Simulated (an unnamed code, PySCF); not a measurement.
Species: pyridin-4-ylsilane, C5H7NSi, net charge 0, singlet state. 
Structure (B3LYP-D3(BJ)/def2-TZVP (unnamed code) minimum search):
```xyz
14

Si     2.3272    -0.1405     0.0576
C      0.4550    -0.0234     0.0252
C     -0.1995     1.1549    -0.3397
C     -1.5883     1.1855    -0.3748
N     -2.3544     0.1377    -0.0733
C     -1.7359    -0.9888     0.2789
C     -0.3537    -1.1165     0.3431
H      2.8419    -0.5555    -1.2690
H      2.7405    -1.1456     1.0633
H      2.8986     1.1832     0.3951
H      0.3579     2.0490    -0.5917
H     -2.1086     2.0952    -0.6558
H     -2.3752    -1.8305     0.5244
H      0.0789    -2.0629     0.6442
```
Unstable Hartree-Fock reference: [SiH3]c1ccncc1.

Wanted: enthalpy of formation at 298 K (from the atomisation energy, B3LYP-D3(BJ)/def2-TZVP harmonic zero-point and thermal terms from PySCF, and the atoms' enthalpies of formation in the G2/97 table, which holds older values for B and Si; no spin-orbit terms, and no core term in the frozen-core levels), in kcal/mol. Cores are frozen in the correlated levels unless marked. Open shells are spin-unrestricted. No spin-orbit coupling. No relativistic terms. The coupled-cluster limit lacks core correlation, which all-electron functionals hold. CBS(X,Y): correlation extrapolated as X^-3; Hartree-Fock from the larger set.

```json
[
 {"level": "BLYP-D4/def2-TZVPD", "program": "unnamed code + dftd4", "enthalpy of formation at 298 K (kcal/mol)": "35.1", "minus last row": "-11.3"},
 {"level": "revPBE-D3(BJ)/def2-TZVPD", "program": "unnamed code + dftd3", "enthalpy of formation at 298 K (kcal/mol)": "36.1", "minus last row": "-10.3"},
 {"level": "r2SCAN-D4/def2-TZVPD", "program": "unnamed code + dftd4", "enthalpy of formation at 298 K (kcal/mol)": "35.8", "minus last row": "-10.6"},
 {"level": "HSE06-D3(BJ)/def2-TZVPD", "program": "unnamed code + dftd3", "enthalpy of formation at 298 K (kcal/mol)": "24.3", "minus last row": "-22.1"},
 {"level": "wB97X/def2-TZVPD", "program": "unnamed code", "enthalpy of formation at 298 K (kcal/mol)": "42.9", "minus last row": "-3.5"},
 {"level": "RI-MP2/cc-pV(Q+d)Z", "program": "unnamed code", "enthalpy of formation at 298 K (kcal/mol)": "26.5", "minus last row": "-19.9"},
 {"level": "SCS-MP2/cc-pV(T+d)Z", "program": "unnamed code", "enthalpy of formation at 298 K (kcal/mol)": "64.2", "minus last row": "17.8"},
 {"level": "CCSD(T)/cc-pVTZ", "program": "unnamed code", "enthalpy of formation at 298 K (kcal/mol)": "87.3", "minus last row": "40.9"},
 {"level": "CCSD(T)/cc-pwCVTZ", "program": "unnamed code", "enthalpy of formation at 298 K (kcal/mol)": "83.2", "minus last row": "36.8"},
 {"level": "CCSD(T)/CBS(cc-pV(T+d)Z,cc-pV(Q+d)Z)", "program": "unnamed code", "enthalpy of formation at 298 K (kcal/mol)": "46.4", "minus last row": "0.0"}
]
```
